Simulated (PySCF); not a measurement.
Gas-phase reaction: 3 vinylsilane + ethylsilane ⇌ 4 CH₃SiH₂ + C₄H₆ (cyclic)

Energies from PySCF (xtb for GFN2), thermal terms from the rigid-rotor harmonic-oscillator model, ideal gas at 1 bar. † marks an energy on the PBE0/def2-TZVP geometry and frequencies; other levels use their own. Open shells (unrestricted): CH₃SiH₂ (multiplicity 2); the rest are closed-shell singlets. GFN2 has no spin-polarisation term. CH₃SiH₂: computed as isolated molecules; such fragments, hydroxides, amides, oligomers or adducts are transient or little studied in the gas. The harmonic model lacks anharmonicity and excited electronic states, which grow with temperature; levels with a mode under 35 cm⁻¹ are left out. Internal rotation in vinylsilane, ethylsilane, CH₃SiH₂ is treated as a harmonic vibration of one conformer, which makes the entropy rough.

ΔH° and ΔS° at 298 K: BLYP/def2-TZVP† 464 kJ, 176 J/K; GFN2-xTB 555 kJ, 165 J/K; HF/def2-TZVP† 372 kJ, 176 J/K; PBE0/def2-QZVP† 404 kJ, 176 J/K; PBE0/def2-SVP† 395 kJ, 176 J/K.

Q: With the heat capacities included, give log10 K (1 bar) at 500, 600, 1000, 1200, 2500 K from BLYP/def2-TZVP†, GFN2-xTB, HF/def2-TZVP†, PBE0/def2-QZVP†, PBE0/def2-SVP†.

A: 
```csv
T (K),BLYP/def2-TZVP†,GFN2-xTB,HF/def2-TZVP†,PBE0/def2-QZVP†,PBE0/def2-SVP†
500,-39.3,-49.4,-29.7,-33.0,-32.1
600,-31.2,-39.8,-23.2,-26.0,-25.3
1000,-15.3,-20.9,-10.5,-12.2,-11.7
1200,-11.3,-16.2,-7.3,-8.7,-8.4
2500,-1.4,-4.4,0.5,-0.1,0.0
```
